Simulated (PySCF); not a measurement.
Ranking problems on computed properties.

Each SMILES stands for a single optimised conformer of the isolated species (atoms past krypton carry core potentials, spin–orbit coupling is left out); the electronic structure was computed with PySCF and density fitting.

Dipoles, sizes and rotational constants follow the conformer. The torsions of the flexible species, by atom-mapped SMILES:
- `[OH:1][B:2]([OH:3])[CH:4]1[CH:5]=[CH:6]1`: O1–B2–C4–C5 -29°, H–O1–B2–O3 180°, H–O3–B2–O1 0°
- `[CH3:1][CH2:2][O:3][GeH2:4][NH:5][SiH3:6]`: C1–C2–O3–Ge4 170°, C2–O3–Ge4–N5 -56°, O3–Ge4–N5–Si6 -68°
- `[CH3:1][C:2](=[O:3])/[CH:4]=[CH:5]/[N:6]([CH3:7])[CH3:8]`: C1–C2–C4–C5 179°, C4–C5–N6–C7 1°
- `[cH:1]1[cH:2][o:3][c:4](-[c:5]2[cH:6][cH:7][o:8][cH:9]2)[cH:10]1`: O3–C4–C5–C6 180°
- `[CH:1]#[C:2][CH2:3][B:4]([OH:5])[OH:6]`: C2–C3–B4–O5 -5°, H–O5–B4–C3 1°, H–O6–B4–C3 179°
- `[CH3:1][N:2]([CH3:3])[SiH2:4][O:5][GeH3:6]`: C1–N2–Si4–O5 81°, N2–Si4–O5–Ge6 15°

The conformers of `O=CN1CCCCC1` aren't listed.

Question: Rank by dipole moment, highest first (wB97X-D/def2-SVPD at PBE0-D3(BJ)/def2-SVP geometries).
A. `OB(O)C1C=C1`
B. `C#Cc1ccccc1`
C. `CC(=O)/C=C/N(C)C`
D. `[GeH2]([O]CC)[NH][SiH3]`

Answer: C (5.14 D), A (1.92 D), D (1.77 D), B (0.69 D).

Question: Rank by HOMO energy, highest first (CAM-B3LYP/def2-SVPD at PBE0-D3(BJ)/def2-SVP geometries).
A. `C#CCB(O)O`
B. `c1coc(-c2ccoc2)c1`
C. `C[C@H](C#[O+])Cl`
D. `O=CN1CCCCC1`

Answer: B (-7.20 eV), D (-8.39 eV), A (-9.26 eV), C (-16.03 eV).

Q: Give the two extremes of that set in hartree.

A: `C[C@@H](Cl)C#[O+]`: -0.589 Eh; `c1coc(-c2ccoc2)c1`: -0.265 Eh.

Question: Rank by electronic spatial extent ⟨r²⟩ about the centre of nuclear charge, highest first (wB97X-D/def2-SVPD at PBE0-D3(BJ)/def2-SVP geometries).
A. `CC[O][GeH2][NH][SiH3]`
B. `CN([SiH2][O][GeH3])C`
C. `c1cc(C#C)ccc1`
D. `C1C(C=1)B(O)O`
E. `CC(=O)/C=C/N(C)C`

Answer: A (1450 bohr²), E (1420 bohr²), B (1361 bohr²), C (948 bohr²), D (565 bohr²).

Question: Rank by lowest singlet excitation, highest first (TDDFT CAM-B3LYP/def2-SVPD at PBE0-D3(BJ)/def2-SVP geometries).
A. `[CH3][Ag]<-[C-]#[O+]`
B. `CC[Si](C)(C)C`
C. `C[C@@H](Cl)C#[O+]`
D. `O=CN1CCCCC1`
E. `C#CCB(O)O`

Answer: B (7.57 eV), E (6.55 eV), D (5.75 eV), C (5.02 eV), A (3.56 eV).

Question: Rank by HOMO–LUMO gap, highest first (CAM-B3LYP/def2-SVPD at PBE0-D3(BJ)/def2-SVP geometries).
A. `CC[Si](C)(C)C`
B. `C[C@@H](Cl)C#[O+]`
C. `c1coc(-c2ccoc2)c1`
D. `C1N(CCCC1)C=O`
E. `[CH3][Ag]<-[C-]#[O+]`
F. `C#CCB(O)O`

Answer: A (10.35 eV), F (9.86 eV), D (9.51 eV), B (8.70 eV), C (7.67 eV), E (6.49 eV).

Question: Rank by vertical ionisation energy, highest first (ΔSCF wB97X-D/def2-SVPD at PBE0-D3(BJ)/def2-SVP geometries).
A. `CC(=O)/C=C/N(C)C`
B. `C(c1ccccc1)#C`
C. `CN(C)[SiH2][O][GeH3]`
D. `CC[O][GeH2][NH][SiH3]`

Answer: D (9.52 eV), B (8.74 eV), C (8.47 eV), A (7.82 eV).

wB97X-D is run here without its empirical dispersion term; that term would change no orbital, density or response property at a fixed geometry.

Wall times: TDDFT wB97X-D/def2-SVPD (5 runs, 11 to 19 atoms), 33 s to 6.1 min each; TDDFT CAM-B3LYP/def2-SVPD (6 runs, 7 to 20 atoms), 27 s to 3.5 min each. They ran on one thread of Arm Neoverse V1 or Intel Xeon at 2.5 GHz (where recorded). This isn't a like-for-like benchmark. Some hosts were shared, so the times are rough.
